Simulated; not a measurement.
**Relaxing RbIn2**

All numbers below come from DFT PBE, scalar-relativistic, plane waves, PAW. Cutoff 420 eV, Γ-centred k mesh, Gaussian smearing, no spin polarisation in the final step.

The start puts RbIn2 on the sites of a reported YCd2 cell (P-3m1, No. 164), with Rb in place of Y, In in place of Cd, at a guessed volume.

```yaml
crystal:
  lattice:
    - [5.19208, 0.00000, 0.00000]
    - [-2.59604, 4.49647, 0.00000]
    - [0.00000, 0.00000, 3.72336]
  atoms:
    - { symbol: Rb, position: [0.00000, 0.00000, 0.00000] }
    - { symbol: In, position: [0.33333, 0.66667, 0.47830] }
    - { symbol: In, position: [0.66667, 0.33333, 0.52170] }
```

Cell and atoms relax at zero pressure; the relaxation can't lower the symmetry of the start. After a coarse first stage the cell is made exact in the group found at 0.06 Å.

Formation energies are uncorrected and refer to the elements' standard structures at the same level.

(1) What does it relax into?

(2) What are its volume, energy, density and gap?

## Answers

(1) It ends in P6/mmm (No. 191). The result has the AlB2 structure. Conventional cell: a = 5.065 Å, c = 5.676 Å. Rb has 12 In at 4.07 Å; In has 3 In at 2.92 Å.

Space group P6/mmm (No. 191). a = 5.065 Å, b = 5.065 Å, c = 5.676 Å, α = 90.00°, β = 90.00°, γ = 120.00°
```tsv
atom	site	symmetry	x	y	z
Rb	1a	6/mmm	0.0000	0.0000	0.0000
In	2d	-6m2	0.3333	0.6667	0.5000
```

(2) The volume per atom is 42.03 Å³, the density is 4.15 g/cm³ and the energy over the elements is -0.07 eV/atom. The gap on the 12×12×8 mesh is 0 eV (a metal).

The final run used a 12×12×8 mesh on its 3-atom cell and 0.10 eV smearing. For metals, differences of a few meV/atom aren't resolved. A structure relaxed within its symmetry needn't be a true minimum.

Cost: 4 runs of about 7.1 core-minutes in all, on Arm Neoverse V1 (shared hosts).